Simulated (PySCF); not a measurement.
H$_{3}$Si (SMILES [SiH3]), doublet, geometry from GFN2-xTB. Base run: PBE/STO-3G (PySCF).

PySCF was given this input:
```python
from pyscf import gto, scf, dft

mol = gto.M(
    atom='''
Si    0.00172380    0.00046639    0.05606838
H    -0.01025152    1.41163100   -0.27334508
H     1.21691602   -0.70748096   -0.29344641
H    -1.23079768   -0.71067955   -0.21816587
''',
    basis='sto-3g',
    spin=1,
    verbose=4,
)

mf = dft.UKS(mol)
mf.xc = 'pbe'
mf.kernel()
mf.analyze()
```

The base run was repeated with changes; each row names its change, and settings that it needs were set with it.

```json
[
 {"change": "base", "ΔE vs base (kcal/mol)": "0.000", "<S^2>": "0.752", "SCF cycles": "7", "outcome": "converged"},
 {"change": "charge = 1; multiplicity = 3", "ΔE vs base (kcal/mol)": "-", "<S^2>": "-", "SCF cycles": "50", "outcome": "not converged"},
 {"change": "charge = 1; multiplicity = 3; reference = restricted open-shell", "ΔE vs base (kcal/mol)": "-", "<S^2>": "-", "SCF cycles": "50", "outcome": "not converged"},
 {"change": "charge = 0; multiplicity = 6", "ΔE vs base (kcal/mol)": "-", "<S^2>": "-", "SCF cycles": "50", "outcome": "not converged"},
 {"change": "reference = restricted open-shell", "ΔE vs base (kcal/mol)": "0.234", "<S^2>": "0.750", "SCF cycles": "6", "outcome": "converged"},
 {"change": "charge = 1; multiplicity = 1", "ΔE vs base (kcal/mol)": "?", "<S^2>": "0.000", "SCF cycles": "6", "outcome": "converged"},
 {"change": "charge = 2; multiplicity = 2", "ΔE vs base (kcal/mol)": "-", "<S^2>": "-", "SCF cycles": "50", "outcome": "not converged"},
 {"change": "charge = -1; multiplicity = 1", "ΔE vs base (kcal/mol)": "131.4", "<S^2>": "0.000", "SCF cycles": "6", "outcome": "converged"},
 {"change": "charge = 0; multiplicity = 4", "ΔE vs base (kcal/mol)": "282.3", "<S^2>": "3.751", "SCF cycles": "17", "outcome": "converged"},
 {"change": "charge = 0; multiplicity = 6; reference = restricted open-shell", "ΔE vs base (kcal/mol)": "-", "<S^2>": "-", "SCF cycles": "50", "outcome": "not converged"}
]
```

Problem. Some entries are withheld; supply them.

Solution. 
- charge = 1; multiplicity = 1, ΔE vs base (kcal/mol): 143.3

Open shells are given as the SCF converged; they aren't shown to be the lowest states, and a large step between rows can be another state.

All states are at the same geometry, so the differences are vertical. Another spin state of an ion may lie lower. Anions depend strongly on diffuse functions, and one that lies above the neutral species isn't bound at this level. A row whose <S^2> is well above S(S+1) is a mixture of spin states.
